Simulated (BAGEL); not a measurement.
**doublet [S2F2]+ at 4 levels**

We compute a comparison of 4 runs (UHF/3-21G, ROHF/6-31G*, UHF/6-31G*, ROHF/6-311+G**) of doublet [S2F2]+. 

The calculation is run with BAGEL 1.2.2.

4 further runs of the same task are left out: 1 that didn't finish, 3 set aside as unsound or not needed. Runs told in other sessions of the task aren't counted.

**1. Starting point**

[S2F2]+ has 4 atoms, charge +1, and is taken as a doublet. SMILES of the parent species: `FSSF`. The shape is that of a PBE0-D4/def2-TZVP optimisation. That shape belongs to the parent species and isn't relaxed for this state.

Bond lengths: F1–S2 1.631 Å, S2–S3 1.890 Å, S3–F4 1.631 Å. Angles: F1–S2–S3 108.6°, S2–S3–F4 108.6°.

**2. The energy at UHF/3-21G (density fitting with cc-pvqz-jkfit) (run 1)**

Input file hf.json:

```json
{ "bagel": [

{
  "title": "molecule",
  "basis": "3-21g",
  "df_basis": "cc-pvqz-jkfit",
  "angstrom": true,
  "geometry": [
    { "atom": "F", "xyz": [   -1.783750,   -0.199930,   -0.621590 ] },
    { "atom": "S", "xyz": [   -0.467670,    0.764150,   -0.632370 ] },
    { "atom": "S", "xyz": [    1.044990,   -0.276390,   -0.184720 ] },
    { "atom": "F", "xyz": [    1.206410,   -0.287820,    1.438680 ] }
  ]
},
{
  "title": "uhf",
  "charge": 1,
  "nopen": 1
},
{
  "title": "print",
  "file": "orbitals.molden",
  "orbitals": true
}

]}
```

Launch:

```bash
$ BAGEL_NUM_THREADS=1 BAGEL hf.json > hf.out
```

What it wrote:

```text
* using 1 threads per process

  ===============================================================
  ===============================================================

  *** Geometry ***

  { "atom" : "F", "xyz" : [     -3.370799,     -0.377813,     -1.174635 ] },
  { "atom" : "S", "xyz" : [     -0.883768,      1.444034,     -1.195006 ] },
  { "atom" : "S", "xyz" : [      1.974745,     -0.522301,     -0.349070 ] },
  { "atom" : "F", "xyz" : [      2.279784,     -0.543901,      2.718711 ] },

  Number of auxiliary basis functions:      508

  Since a DF basis is specified, we compute 2- and 3-index integrals:
    o Being stored without compression. Storage requirement is 0.008 GB

  Number of basis functions:       44
  Number of electrons      :       50

    * METHOD: MOLECULE                             0.15

  *** Open-shell HF ***

  === Nuclear Repulsion ===
   230.1283191138

      * DIIS with orbital gradients will be used.

  === UHF iteration (3-21g) ===
      0       -988.13544801          0.05871458           0.06
      1       -988.26137518          0.05164963           0.06
      2       -988.32189083          0.03860476           0.06
      3       -988.38081778          0.00243089           0.06
      4       -988.38258806          0.00103018           0.06
      5       -988.38315716          0.00045299           0.06
      6       -988.38332764          0.00029319           0.06
      7       -988.38344757          0.00018960           0.06
      8       -988.38353220          0.00008195           0.06
      9       -988.38354819          0.00003195           0.06
     10       -988.38355032          0.00001917           0.06
     11       -988.38355096          0.00000955           0.06
     12       -988.38355127          0.00000490           0.06
     13       -988.38355140          0.00000306           0.05
     14       -988.38355147          0.00000199           0.06
     15       -988.38355150          0.00000120           0.06
[... 26 lines of this table left out ...]
     42       -988.38355151          0.00000002           0.06
     43       -988.38355151          0.00000003           0.06
     44       -988.38355151          0.00000003           0.06
     45       -988.38355151          0.00000003           0.06
     46       -988.38355151          0.00000002           0.06
     47       -988.38355151          0.00000002           0.06
     48       -988.38355151          0.00000001           0.06
     49       -988.38355151          0.00000001           0.06
    * SCF iteration converged.

    * S^2 (UHF) is 0.7940

    * Permanent dipole moment:
           (   -0.406164,    -0.343147,     0.574840) a.u.

    * METHOD: UHF                                  3.09

    * METHOD: PRINT                                0.00

  ===============================================================
```

Wall time 3.6 s (1 thread of Arm Neoverse V2, shared host).

**3. The energy at ROHF/6-31G(d) (density fitting with cc-pvqz-jkfit, spherical functions) (run 2)**

Input file input.json:

```json
{ "bagel" : [

{
  "title" : "molecule",
  "basis" : "6-31gs.json",
  "df_basis" : "cc-pvqz-jkfit",
  "angstrom" : true,
  "geometry" : [
    { "atom" : "F", "xyz" : [      -1.783750,      -0.199930,      -0.621590 ] },
    { "atom" : "S", "xyz" : [      -0.467670,       0.764150,      -0.632370 ] },
    { "atom" : "S", "xyz" : [       1.044990,      -0.276390,      -0.184720 ] },
    { "atom" : "F", "xyz" : [       1.206410,      -0.287820,       1.438680 ] }
  ]
},

{
  "title" : "rohf",
  "charge" : 1,
  "nopen" : 1
},

{
  "title" : "print",
  "file" : "orbitals.molden",
  "orbitals" : true
}

]}
```

The basis set 6-31G* is read from a file made from the Basis Set Exchange's data (not shown).

Launch:

```bash
$ BAGEL_NUM_THREADS=1 BAGEL input.json > input.out
```

What it wrote:

```text
* using 1 threads per process

  ===============================================================
  ===============================================================

  *** Geometry ***

  { "atom" : "F", "xyz" : [     -3.370799,     -0.377813,     -1.174635 ] },
  { "atom" : "S", "xyz" : [     -0.883768,      1.444034,     -1.195006 ] },
  { "atom" : "S", "xyz" : [      1.974745,     -0.522301,     -0.349070 ] },
  { "atom" : "F", "xyz" : [      2.279784,     -0.543901,      2.718711 ] },

  Number of auxiliary basis functions:      508

  Since a DF basis is specified, we compute 2- and 3-index integrals:
    o Being stored without compression. Storage requirement is 0.017 GB

  Number of basis functions:       64
  Number of electrons      :       50

    * METHOD: MOLECULE                             0.19

  *** Open-shell HF ***

  === Nuclear Repulsion ===
   230.1283191138

      * DIIS with orbital gradients will be used.

  === ROHF iteration (6-31gs.json) ===
      0       -993.10816289          0.05420801           0.09
      1       -993.21925472          0.04766965           0.09
      2       -993.30250704          0.03620894           0.09
      3       -993.41672585          0.00211373           0.09
      4       -993.41813861          0.00079426           0.09
      5       -993.41851192          0.00032404           0.09
      6       -993.41859393          0.00008961           0.09
      7       -993.41860947          0.00002406           0.09
      8       -993.41861124          0.00000807           0.09
      9       -993.41861131          0.00000265           0.09
     10       -993.41861120          0.00000135           0.09
     11       -993.41861119          0.00000092           0.09
     12       -993.41861120          0.00000055           0.09
     13       -993.41861121          0.00000034           0.09
     14       -993.41861122          0.00000024           0.09
     15       -993.41861123          0.00000025           0.09
     16       -993.41861123          0.00000024           0.09
     17       -993.41861123          0.00000022           0.09
     18       -993.41861122          0.00000016           0.09
     19       -993.41861123          0.00000009           0.09
     20       -993.41861123          0.00000006           0.09
     21       -993.41861123          0.00000004           0.09
     22       -993.41861123          0.00000003           0.09
     23       -993.41861123          0.00000002           0.09
     24       -993.41861123          0.00000002           0.09
     25       -993.41861123          0.00000001           0.09
    * SCF iteration converged.

    * S^2 (ROHF) is 0.7500

    * Permanent dipole moment:
           (   -0.471189,    -0.398077,     0.666857) a.u.

    * METHOD: ROHF                                 2.49

    * METHOD: PRINT                                0.01

  ===============================================================
```

It took 2.9 s on 1 thread of Arm Neoverse V2, shared host; peak memory 0.092 GiB.

Run 3 isn't shown in full; the table further down has it.

**4. A single-point energy at ROHF/6-311+G(d,p) (density fitting with cc-pvqz-jkfit) (run 4)**

Input file input.json:

```json
{ "bagel": [

{
  "title": "molecule",
  "basis": "6-311+gss.json",
  "df_basis": "cc-pvqz-jkfit",
  "angstrom": "true",
  "geometry": [
    { "atom": "F", "xyz": [   -1.783750,   -0.199930,   -0.621590 ] },
    { "atom": "S", "xyz": [   -0.467670,    0.764150,   -0.632370 ] },
    { "atom": "S", "xyz": [    1.044990,   -0.276390,   -0.184720 ] },
    { "atom": "F", "xyz": [    1.206410,   -0.287820,    1.438680 ] }
  ]
},
{ "title": "rohf", "charge": 1, "nopen": 1 },
{ "title": "print", "file": "orbitals.molden", "orbitals": "true" }

]}
```

The basis set 6-311+G** is read from a file made from the Basis Set Exchange's data (not shown).

Launch:

```bash
$ BAGEL_NUM_THREADS=1 BAGEL input.json > input.out
```

What it wrote:

```text
* using 1 threads per process

  ===============================================================
  ===============================================================

  *** Geometry ***

  { "atom" : "F", "xyz" : [     -3.370799,     -0.377813,     -1.174635 ] },
  { "atom" : "S", "xyz" : [     -0.883768,      1.444034,     -1.195006 ] },
  { "atom" : "S", "xyz" : [      1.974745,     -0.522301,     -0.349070 ] },
  { "atom" : "F", "xyz" : [      2.279784,     -0.543901,      2.718711 ] },

  Number of auxiliary basis functions:      508

  Since a DF basis is specified, we compute 2- and 3-index integrals:
    o Being stored without compression. Storage requirement is 0.044 GB

  Number of basis functions:      104
  Number of electrons      :       50

    * METHOD: MOLECULE                             0.21

  *** Open-shell HF ***

  === Nuclear Repulsion ===
   230.1283191138

      * DIIS with orbital gradients will be used.

  === ROHF iteration (6-311+gss.json) ===
      0       -993.07234128          0.06105735           0.17
      1       -993.13972104          0.06327423           0.18
      2       -993.27302881          0.05098565           0.17
      3       -993.51456559          0.00263781           0.17
      4       -993.51742473          0.00107566           0.16
      5       -993.51826689          0.00043985           0.17
      6       -993.51844930          0.00013802           0.18
      7       -993.51847789          0.00004814           0.17
      8       -993.51848216          0.00002624           0.17
      9       -993.51848351          0.00001714           0.17
     10       -993.51848369          0.00001074           0.17
     11       -993.51848394          0.00000579           0.18
     12       -993.51848386          0.00000227           0.18
     13       -993.51848387          0.00000075           0.17
     14       -993.51848383          0.00000039           0.18
     15       -993.51848383          0.00000034           0.17
     16       -993.51848382          0.00000035           0.17
     17       -993.51848382          0.00000033           0.18
     18       -993.51848382          0.00000025           0.18
     19       -993.51848382          0.00000015           0.17
     20       -993.51848382          0.00000012           0.17
     21       -993.51848382          0.00000008           0.18
     22       -993.51848382          0.00000006           0.17
     23       -993.51848382          0.00000004           0.18
     24       -993.51848382          0.00000003           0.17
     25       -993.51848382          0.00000003           0.18
     26       -993.51848382          0.00000003           0.17
     27       -993.51848382          0.00000003           0.17
     28       -993.51848382          0.00000003           0.17
     29       -993.51848382          0.00000001           0.17
     30       -993.51848382          0.00000001           0.18
     31       -993.51848382          0.00000001           0.17
    * SCF iteration converged.

    * S^2 (ROHF) is 0.7500

    * Permanent dipole moment:
           (   -0.527603,    -0.445737,     0.746697) a.u.

    * METHOD: ROHF                                 5.70

    * METHOD: PRINT                                0.02

  ===============================================================
```

Wall time 6.3 s (1 thread of Arm Neoverse V2, shared host); peak memory 0.14 GiB.

**5. Overview of the runs**

```csv
run,level,energy (Eh),⟨S²⟩,wall time
1,UHF/3-21G (density fitting with cc-pvqz-jkfit),-988.383552,0.794,3.6 s
2,"ROHF/6-31G* (density fitting with cc-pvqz-jkfit, spherical functions)",-993.418611,0.750,2.9 s
3,"UHF/6-31G* (density fitting with cc-pvqz-jkfit, spherical functions)",-993.429346,0.818,3.9 s
4,ROHF/6-311+G** (density fitting with cc-pvqz-jkfit),-993.518484,0.750,6.3 s
```

**6. Summary of results**

| quantity | value |
| --- | --- |
| run 4: total energy | -993.51848 Eh |
| run 4: ⟨S²⟩ | 0.750 |

**Reading.** All runs together took 17 s, the longest 6.3 s.
